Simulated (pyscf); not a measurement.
Cl–Au (SMILES [Cl][Au]) + HCl (SMILES Cl) → AuH (SMILES [AuH]) + Cl–Cl (SMILES ClCl) (four-centre exchange; singlet surface; Au–Cl, Cl–H broken, Au–H, Cl–Cl formed). PySCF, gas phase, ωB97X-D3(BJ)/def2-SVP geometries. MP2 and CC: frozen core, UHF for open shells. ΔMP2 is the change of the MP2 total energy from the triple- to the quadruple-zeta basis. Energies in kJ/mol from the separated reactants.

| level | barrier | reaction energy |
|---|---|---|
| PBE/def2-TZVP | 140.8 | +153.1 |
| r²SCAN/def2-TZVP | … | +170.0 |
| PBE0-D3(BJ)/def2-TZVP | 191.0 | +176.9 |
| M06-2X/def2-TZVP | 244.9 | +186.8 |
| ωB97M-D3(BJ)/def2-TZVP | 234.3 | +188.6 |
| MP2/def2-QZVPP | 170.9 | +175.3 |
| CCSD(T)/def2-TZVPP + ΔMP2(QZVPP) | … | … |

Q: What belongs in the gaps?

A: 
- r²SCAN/def2-TZVP, barrier: 152.6
- CCSD(T)/def2-TZVPP + ΔMP2(QZVPP), barrier: 197.5
- CCSD(T)/def2-TZVPP + ΔMP2(QZVPP), reaction energy: +176.6

On the reactant side the descent ends in an adduct with a Au–Cl contact, 103.1 kJ/mol under the separated species and 324.6 kJ/mol under the saddle at ωB97X-D3(BJ)/def2-TZVP. On the product side the descent ends in an adduct with a Au–Cl contact, 62.7 kJ/mol under the separated species and 82.5 kJ/mol under the saddle at ωB97X-D3(BJ)/def2-TZVP. At PBE, r²SCAN, MP2 the saddle lies under the separated products, which points to a path from their complex (located at ωB97X-D3(BJ) alone), and parting the products costs more than the saddle. What is counted as broken (Au–Cl) persists as a longer contact in the product adduct; parting that adduct is a step of its own. At ωB97X-D3(BJ) the barrier from the zero used here is 221.5 kJ/mol. This is the saddle that the search found; another between the same sides may lie lower. A restricted solution here is unstable towards spin polarisation, so biradical character is likely and single-reference numbers are less safe. The CCSD(T) − MP2 part came from the unnamed code, without density fitting, on the same reference. The frozen core leaves the outer d or s,p core shells of the metals and heavy elements correlated in the MP2 and CC values, and def2-TZVPP describes them poorly, which can shift differences by a few kcal/mol. Elements past Kr carry the def2 core potentials, without spin-orbit coupling.
